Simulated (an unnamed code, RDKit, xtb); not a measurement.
# Isomers of C4H10N2, a sample narrowed down, part 2 of 2

Which of a sample of isomers of C4H10N2 is the most stable in the gas at 298.15 K, and what are its properties? The sample is small against all isomers, and the most stable one of this formula need not be in it.

xtb, the unnamed code and PySCF; isolated molecules. Earlier steps stand in the parts before.

### Step 9. Energies at the top level

Each finalist gets a single point at CCSD(T)/def2-SVP + MP2/def2-TZVPP - MP2/def2-SVP.

c640d, CCSD(T)/def2-SVP:

input.yaml reads:

```yaml
crystal:
  periodic: [false, false, false]
  atoms:
    - {symbol: C, position_ang: [0.509520, 0.097090, 0.884852]}
    - {symbol: C, position_ang: [-0.335695, 0.823786, -0.161880]}
    - {symbol: C, position_ang: [0.360900, 0.765183, -1.565245]}
    - {symbol: C, position_ang: [-0.350340, 1.631451, -2.565312]}
    - {symbol: "N", position_ang: [-1.694575, 0.299465, -0.157417]}
    - {symbol: "N", position_ang: [-1.509959, 1.309573, -3.016105]}
    - {symbol: H, position_ang: [1.519376, 0.543043, 0.979308]}
    - {symbol: H, position_ang: [0.007745, 0.135801, 1.871379]}
    - {symbol: H, position_ang: [0.637134, -0.972135, 0.609171]}
    - {symbol: H, position_ang: [-0.392416, 1.898523, 0.128890]}
    - {symbol: H, position_ang: [-2.191308, 0.666870, -0.985423]}
    - {symbol: H, position_ang: [-1.648806, -0.717594, -0.321752]}
    - {symbol: H, position_ang: [0.341496, -0.293211, -1.903446]}
    - {symbol: H, position_ang: [1.421555, 1.079145, -1.478397]}
    - {symbol: H, position_ang: [0.157779, 2.590414, -2.835091]}
    - {symbol: H, position_ang: [-1.869866, 2.052428, -3.639908]}
basis:
  gaussian:
    orbitals: def2-SVP
total_charge: 0
correlation:
  method: ccsd_t
  frozen_orbitals: {"N": 1, H: 0, C: 1}
```

Command:

```bash
$ dft run input.yaml --threads 4 --pin off --max-ram 7830MiB --events-out events.jsonl --progress --plain --runs-dir runs
```

Output, shortened:

```text
Warning: RAYON_NUM_THREADS=4 ignored (pool sized by the plan → 4); use --threads N
Functional definition: HF
  name "HF"
[...]
1394 factors; integrals over basis functions are off by at most 1.2e-3 eV
[...]
mean field -7237.36251253 eV, -265.9681666749 hartree, gradient 1.5e-6 eV, S^2 0.000000; 0 other end points of the search recorded, 0 dependent functions left out; unrestricted orbitals would lower it
6 core orbitals not correlated: weight in the atoms' cores, before any rotation towards them, 1.000 or more for the frozen orbitals, at most 0.000 for the correlated occupied ones
reference -7237.36251253 eV, -265.9681666749 hartree; 18, 18 occupied and 110, 110 virtual orbitals, 1394 factors
second order -24.63162272 eV of doubles, -0.00000000 eV of singles
cycle   1  -25.57924986 eV  change   -9.5e-1 eV  update   1.1e-1
[...]
cycle   9  -26.39153221 eV  change   -2.4e-6 eV  update   3.4e-5
perturbative correction -0.86927369 eV, -0.0319452190 hartree
Total energy: -7264.62331843 eV, -266.9699828136 hartree
```

It took 19 s on 4 threads of Arm Neoverse V1, shared host; peak memory 1.1 GiB.

### Step 10. c640d at MP2/def2-TZVPP

input.yaml, as its differences from that of step 9:

```diff
@@ -21,6 +21,5 @@
   gaussian:
-    orbitals: def2-SVP
-total_charge: 0
+    orbitals: def2-TZVPP
 correlation:
-  method: ccsd_t
+  method: mp2
   frozen_orbitals: {"N": 1, H: 0, C: 1}
```

Command:

```bash
$ dft run input.yaml --threads 4 --pin off --max-ram 7830MiB --events-out events.jsonl --progress --plain --runs-dir runs
```

Output:

```text
Warning: RAYON_NUM_THREADS=4 ignored (pool sized by the plan → 4); use --threads N
[... 2 set-up lines as earlier in the session ...]
  exchange = exact_x
  correlation = 0
1921 factors; integrals over basis functions are off by at most 1.1e-3 eV
mean field evaluation 1: about -7239.8149 eV, gradient 4.6e1 eV
mean field evaluation 2: about -7240.1102 eV, gradient 4.6e1 eV
mean field evaluation 4: about -7245.4103 eV, gradient 5.5e0 eV
mean field evaluation 8: about -7245.5138 eV, gradient 4.0e-1 eV
mean field evaluation 16: about -7245.5151 eV, gradient 2.1e-6 eV
mean field -7245.51505455 eV, -266.2677670684 hartree, gradient 2.1e-6 eV, S^2 0.000000; 0 other end points of the search recorded, 0 dependent functions left out
6 core orbitals not correlated: weight in the atoms' cores, before any rotation towards them, 1.000 or more for the frozen orbitals, at most 0.000 for the correlated occupied ones
reference -7245.51505455 eV, -266.2677670684 hartree; 18, 18 occupied and 302, 302 virtual orbitals, 1921 factors
second order -30.16391378 eV of doubles, -0.00000000 eV of singles
Total energy: -7275.67896833 eV, -267.3762704538 hartree
```

Run time: 6.6 s. Hardware: 4 threads of Arm Neoverse V1, shared host; peak memory 1.1 GiB.

### Step 11. c789a at CCSD(T)/def2-SVP

input.yaml reads:

```yaml
crystal:
  periodic: [false, false, false]
  atoms:
    - {symbol: C, position_ang: [-2.761297, -1.642359, 1.083873]}
    - {symbol: C, position_ang: [-1.474399, -0.625992, -0.734606]}
    - {symbol: C, position_ang: [-0.255088, 0.255162, -1.016062]}
    - {symbol: C, position_ang: [0.034583, 0.534148, -2.467727]}
    - {symbol: "N", position_ang: [-1.850919, -0.592256, 0.663668]}
    - {symbol: N, position_ang: [0.500854, 0.727075, -0.094626]}
    - {symbol: H, position_ang: [-3.724202, -1.688479, 0.511832]}
    - {symbol: H, position_ang: [-3.010954, -1.517709, 2.156767]}
    - {symbol: H, position_ang: [-2.269052, -2.631817, 0.973055]}
    - {symbol: H, position_ang: [-2.242422, 0.329788, 0.890617]}
    - {symbol: H, position_ang: [-1.200824, -1.673320, -1.001895]}
    - {symbol: H, position_ang: [-2.300012, -0.356242, -1.447012]}
    - {symbol: H, position_ang: [-0.790730, 1.116256, -2.930673]}
    - {symbol: H, position_ang: [0.118220, -0.410806, -3.046219]}
    - {symbol: H, position_ang: [0.977129, 1.103996, -2.558356]}
    - {symbol: H, position_ang: [0.117077, 0.387647, 0.813318]}
basis:
  gaussian:
    orbitals: def2-SVP
correlation:
  method: ccsd_t
  frozen_orbitals: {"N": 1, H: 0, C: 1}
magnetization:
  spin_polarized: false
  initial_magnetization: 0
```

Command:

```bash
$ dft run input.yaml --threads 4 --pin off --max-ram 7830MiB --events-out events.jsonl --progress --plain --runs-dir runs
```

Output, shortened:

```text
Warning: RAYON_NUM_THREADS=4 ignored (pool sized by the plan → 4); use --threads N
[... 2 set-up lines as earlier in the session ...]
[...]
1397 factors; integrals over basis functions are off by at most 1.2e-3 eV
[...]
mean field -7237.37925031 eV, -265.9687817769 hartree, gradient 1.7e-6 eV, S^2 0.000000; 0 other end points of the search recorded, 0 dependent functions left out
6 core orbitals not correlated: weight in the atoms' cores, before any rotation towards them, 1.000 or more for the frozen orbitals, at most 0.000 for the correlated occupied ones
reference -7237.37925031 eV, -265.9687817769 hartree; 18, 18 occupied and 110, 110 virtual orbitals, 1397 factors
second order -24.47173648 eV of doubles, -0.00000000 eV of singles
cycle   1  -25.44850283 eV  change   -9.8e-1 eV  update   1.1e-1
[...]
cycle   9  -26.26882857 eV  change    6.2e-6 eV  update   1.8e-5
perturbative correction -0.85619758 eV, -0.0314646805 hartree
Total energy: -7264.50427645 eV, -266.9656081017 hartree
```

Wall time 19 s (4 threads of Arm Neoverse V1, shared host); peak memory 1.1 GiB.

For c640d, c558b, c420a the log finds that unrestricted Hartree-Fock orbitals lie lower, a sign to watch the closed-shell reference there.

### Step 12. Free energies and the winner

Energies in kcal/mol from c640d; G adds the thermal terms to the CCSD(T)/def2-SVP + MP2/def2-TZVPP - MP2/def2-SVP energy. The columns left of the relaxed level are at the tight-binding geometries.

```
label           SMILES     spin  GFN2-xTB  HF/STO-3G  r2SCAN-D4/def2-SVP  PBE-D3(BJ)/def2-SVP  HF/def2-SVP  MP2/def2-SVP  CCSD(T)/def2-SVP + MP2/def2-TZVPP - MP2/def2-SVP     G  share at equilibrium     T1
c640d    C[C@H](N)CC=N  singlet       0.0        0.0                 0.0                  0.0          0.0           0.0                                               0.0   0.0                99.2 %  0.010
c789a        CNCC(C)=N  singlet      -4.5       -4.1                 1.4                  1.1         -0.4           3.3                                               3.6   2.9                 0.8 %  0.010
c558b  C/N=C\[C@H](C)N  singlet      -2.5        1.9                 7.4                  7.1          7.6           9.8                                               8.4   7.4               < 0.1 %  0.010
c227b          CCNCC=N  singlet       0.5       -0.1                 6.7                  6.0          4.3           8.3                                               8.3   8.1               < 0.1 %  0.010
c420a        CNN=C(C)C  singlet      -5.3        1.2                10.6                  8.7         15.9          15.7                                              17.8  16.4               < 0.1 %  0.012
```

Lowest found: c640d, `C[C@H](N)CC=N`, a singlet. Bond lengths: C1–C2 1.529 Å, C2–C3 1.568 Å, C3–C4 1.502 Å, C2–N5 1.457 Å, C4–N6 1.285 Å, C1–H7 1.108 Å, C1–H8 1.107 Å, C1–H9 1.112 Å, C2–H10 1.115 Å, N5–H11 1.033 Å, N5–H12 1.031 Å, C3–H13 1.111 Å, C3–H14 1.110 Å, C4–H15 1.118 Å, N6–H16 1.035 Å. Some angles: C1–C2–C3 110.4°, C1–C2–N5 110.0°, C3–C2–N5 113.8°, C2–C3–C4 111.3°, C3–C4–N6 121.1°, C1–C2–H10 107.9°, C3–C2–H10 107.0°, N5–C2–H10 107.4°, C2–C1–H7 111.8°, C2–C1–H8 110.0°.

```xyz
16

C     0.5095    0.0971    0.8849
C    -0.3357    0.8238   -0.1619
C     0.3609    0.7652   -1.5652
C    -0.3503    1.6315   -2.5653
N    -1.6946    0.2995   -0.1574
N    -1.5100    1.3096   -3.0161
H     1.5194    0.5430    0.9793
H     0.0077    0.1358    1.8714
H     0.6371   -0.9721    0.6092
H    -0.3924    1.8985    0.1289
H    -2.1913    0.6669   -0.9854
H    -1.6488   -0.7176   -0.3218
H     0.3415   -0.2932   -1.9034
H     1.4216    1.0791   -1.4784
H     0.1578    2.5904   -2.8351
H    -1.8699    2.0524   -3.6399
```

### Step 13. Outcome

What follows sums up all 2 parts.

| quantity | value |
| --- | --- |
| lowest structure found | C[C@H](N)CC=N, singlet |
| next finalist | CNCC(C)=N, singlet, 2.9 kcal/mol higher in G |
| share at equilibrium, among the finalists | 99.2 % |
| funnel | 52 starts, 52 minima at GFN2-xTB, 18 screening runs, 6 relaxed, 5 ranked |

**Reading.** `C[C@H](N)CC=N` comes out lowest. The margin, 2.9 kcal/mol, is modest. r2SCAN-D4/def2-SVP, PBE-D3(BJ)/def2-SVP and MP2/def2-SVP already put its bonding pattern lowest among the structures in one piece; GFN2-xTB favours the singlet CN1CCCN1 (c605a, not a finalist); HF/STO-3G favours the singlet C[C@@H]1CCNN1 (c641b, not a finalist); HF/def2-SVP favours the singlet CNCC(C)=N. 36 minima inside the window were never screened. Lowest found is not proven lowest: the search is finite, and each finalist counts with one conformer. Only 14 drawn patterns were tried, so whole families of isomers are missing, and the result ranks this sample alone.
